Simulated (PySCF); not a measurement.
# CH5Al (SMILES [CH3][AlH2]) at 6 levels

Aim: a comparison of 6 runs (MP2/STO-6G, CCSDT/STO-6G, QCISD(T)/STO-6G, CISD/STO-6G, CCSD(T)/STO-6G, FCI/STO-6G) of CH5Al. 

The results are computed with PySCF 2.14.0.

4 further runs of the same task are left out: 4 set aside as unsound or not needed.

**1. Starting point**

The species is CH5Al (7 atoms), meant as a singlet with charge 0. SMILES: `[CH3][AlH2]`. Geometry: relaxed at PBE0-D4/def2-TZVP.

Bond lengths: C1–Al2 1.950 Å, C1–H3 1.093 Å, C1–H4 1.097 Å, C1–H5 1.093 Å, Al2–H6 1.590 Å, Al2–H7 1.590 Å. Angles: C1–Al2–H6 120.6°, C1–Al2–H7 120.6°, Al2–C1–H3 112.6°, Al2–C1–H4 109.5°, Al2–C1–H5 112.5°, H6–Al2–H7 118.8°, H3–C1–H4 106.7°, H3–C1–H5 108.6°, H4–C1–H5 106.6°.

**2. The energy at MP2/STO-6G (run 1)**

job.py

```python
from pyscf import gto, scf, mp

system = gto.M(
    atom='''
C     -0.448500    -0.695600    -0.355500
Al     0.562900     0.778300     0.424700
H     -1.063100    -1.219600     0.380800
H     -1.134400    -0.306400    -1.118200
H      0.193400    -1.425500    -0.855600
H      0.016000     1.549300     1.703400
H      1.934800     1.251600    -0.225400
''',
    spin=0,
    basis='sto-6g',
    verbose=4,
    max_memory=1860,
)

hf = scf.RHF(system)
hf.conv_tol = 1e-10
hf.kernel()
if not hf.converged:
    hf = hf.newton().run(hf.mo_coeff, hf.mo_occ)

pt = mp.MP2(hf, frozen=6).run()
e_final = pt.e_tot
print('E(%s) = %.9f' % ('MP2', e_final))
```

Started as:

```bash
$ OMP_NUM_THREADS=1 python job.py
```

The program printed:

```text
PySCF version 2.14.0

[... 57 lines left out ...]
converged SCF energy = -281.670370399352
[... 1 line left out ...]
******** <class 'pyscf.mp.mp2.RMP2'> ********
nocc = 6, nmo = 13
frozen orbitals 6
E(RMP2) = -281.756024194063  E_corr = -0.0856537947106324
E(SCS-RMP2) = -281.767756522391  E_corr = -0.0973861230387168
E_corr(same-spin) = -0.00622895840081789
E_corr(oppo-spin) = -0.0794248363098146
E(MP2) = -281.756024194
```

It took 1 s on 1 thread of Arm Neoverse V1, shared host; peak memory 0.12 GiB.

**3. The energy at CCSDT/STO-6G (run 2)**

job.py

```python
from pyscf import gto, cc

mol = gto.M(
    atom='''
C   -0.448500  -0.695600  -0.355500
Al   0.562900   0.778300   0.424700
H   -1.063100  -1.219600   0.380800
H   -1.134400  -0.306400  -1.118200
H    0.193400  -1.425500  -0.855600
H    0.016000   1.549300   1.703400
H    1.934800   1.251600  -0.225400
''',
    max_memory=1860,
    charge=0,
    basis='sto-6g',
    verbose=3,
)

mf = mol.RHF()
mf.conv_tol = 1e-10
mf.kernel()
if not mf.converged:
    mf = mf.newton().run(mf.mo_coeff, mf.mo_occ)

mycc = cc.CCSDT(mf, frozen=6)
mycc.kernel()
e_final = mycc.e_tot
print(f'total energy: {e_final:.8f} hartree')
```

Started as:

```bash
$ OMP_NUM_THREADS=1 python job.py
```

The program printed:

```text
converged SCF energy = -281.670370399352
_make_eris_incore_RCCSDT

WARN: A large `blksize` is being used, which may cause large memory consumption
      for storing contraction intermediates. If memory is sufficient, consider using
      `pyscf.cc.rccsdt_highm.RCCSDT` instead.

WARN: A large `blksize_oovv` is being used, which may cause large memory consumption
      for storing contraction intermediates. If memory is sufficient, consider using
      `pyscf.cc.rccsdt_highm.RCCSDT` instead.

WARN: A large `blksize_oooo` is being used, which may cause large memory consumption
      for storing contraction intermediates. If memory is sufficient, consider using
      `pyscf.cc.rccsdt_highm.RCCSDT` instead.

RCCSDT converged
E(RCCSDT) = -281.7897546414775   E_corr = -0.1193842421252566
E_corr(same-spin) = -0.00492087583117381
E_corr(oppo-spin) = -0.114463366294083
total energy: -281.78975464 hartree
```

Run time: 1.4 s. Hardware: 1 thread of Arm Neoverse V1, shared host; peak memory 0.12 GiB.

**4. A single-point energy at QCISD(T)/STO-6G (run 3)**

geometry.xyz

```xyz
7

C     -0.448500    -0.695600    -0.355500
Al     0.562900     0.778300     0.424700
H     -1.063100    -1.219600     0.380800
H     -1.134400    -0.306400    -1.118200
H      0.193400    -1.425500    -0.855600
H      0.016000     1.549300     1.703400
H      1.934800     1.251600    -0.225400
```

input.py

```python
from pyscf import gto, cc

molecule = gto.M(
    atom='geometry.xyz',
    max_memory=1860,
    basis='sto-6g',
    spin=0,
    verbose=3,
)

calc0 = molecule.RHF()
calc0.conv_tol = 1e-10
calc0.kernel()
if not calc0.converged:
    calc0 = calc0.newton().run(calc0.mo_coeff, calc0.mo_occ)

mycc = cc.QCISD(calc0, frozen=6)
mycc.kernel()
e_t = mycc.qcisd_t()
e_final = mycc.e_tot + e_t
print('E(%s) = %.9f' % ('QCISD(T)', e_final))
```

Started as:

```bash
$ OMP_NUM_THREADS=1 python input.py
```

The program printed:

```text
converged SCF energy = -281.670370399352
E(QCISD) = -281.788774892435  E_corr = -0.1184044930826845
QCISD(T) correction = -0.00074139002383995
E(QCISD(T)) = -281.789516282
```

It took 1.1 s on 1 thread of Arm Neoverse V1, shared host; peak memory 0.12 GiB.

Runs 4 to 5 aren't shown in full; the table further down has their settings and results.

**5. A single-point energy at FCI/STO-6G (run 6)**

job.py

```python
# [CH3][AlH2]
from pyscf import gto, scf, mcscf
from pyscf import fci

system = gto.M(
    atom=[
    ('C', (-0.448500, -0.695600, -0.355500)),
    ('Al', (0.562900, 0.778300, 0.424700)),
    ('H', (-1.063100, -1.219600, 0.380800)),
    ('H', (-1.134400, -0.306400, -1.118200)),
    ('H', (0.193400, -1.425500, -0.855600)),
    ('H', (0.016000, 1.549300, 1.703400)),
    ('H', (1.934800, 1.251600, -0.225400)),
],
    charge=0,
    verbose=3,
    max_memory=1860,
    basis='sto-6g',
)

mf = scf.RHF(system)
mf.conv_tol = 1e-10
mf.kernel()
if not mf.converged:
    mf = mf.newton().run(mf.mo_coeff, mf.mo_occ)

cas = mcscf.CASCI(mf, mf.mo_coeff.shape[-1] - 6, (system.nelec[0] - 6, system.nelec[1] - 6))  # full CI above the frozen core
cas.fcisolver = fci.direct_spin0.FCI(system)  # even spin states alone
cas.kernel()
print('<S^2> = %.4f' % cas.fcisolver.spin_square(cas.ci, cas.ncas, cas.nelecas)[0])
energy = cas.e_tot
print(f'total energy: {energy:.8f} hartree')
```

Started as:

```bash
$ OMP_NUM_THREADS=1 python job.py
```

The program printed:

```text
converged SCF energy = -281.670370399352
CASCI E = -281.789845762628  E(CI) = -26.5090877803108  S^2 = 0.0000000
<S^2> = 0.0000
total energy: -281.78984576 hartree
```

Run time: 39 s. Hardware: 1 thread of Arm Neoverse V1, shared host; peak memory 0.75 GiB.

**6. The series**

```
run            level  energy (Eh)  dipole moment (D) of the reference  HOMO energy (eV)  LUMO energy (eV)  wall time
  1       MP2/STO-6G  -281.756024                                0.11             -8.99              8.89        1 s
  2     CCSDT/STO-6G  -281.789755                                0.11             -8.99              8.89      1.4 s
  3  QCISD(T)/STO-6G  -281.789516                                0.11             -8.99              8.89      1.1 s
  4      CISD/STO-6G  -281.782224                                0.11             -8.99              8.89        1 s
  5   CCSD(T)/STO-6G  -281.789482                                0.11             -8.99              8.89     0.97 s
  6       FCI/STO-6G  -281.789846                                0.11             -8.99              8.89       39 s
```

**7. Summary of results**

| quantity | value |
| --- | --- |
| run 6: total energy | -281.78985 Eh |
| run 6: dipole moment (Hartree–Fock density) | 0.11 D |
| run 6: HOMO energy (Hartree–Fock orbitals) | -8.99 eV |
| run 6: LUMO energy (Hartree–Fock orbitals) | 8.89 eV |
| run 6: HOMO–LUMO gap (Hartree–Fock orbitals) | 17.88 eV |
| run 6: correlation energy (6 core orbitals frozen) | -119.5 mEh |

**Reading.** Against full CI in this basis: MP2 +33.8 mEh; CCSDT +0.1 mEh; QCISD(T) +0.3 mEh; CISD +7.6 mEh; CCSD(T) +0.4 mEh. In runs 1, 2, 3, 4, 5, 6 the basis is minimal, so the values are rough. All runs together took 44 s, the longest 39 s.
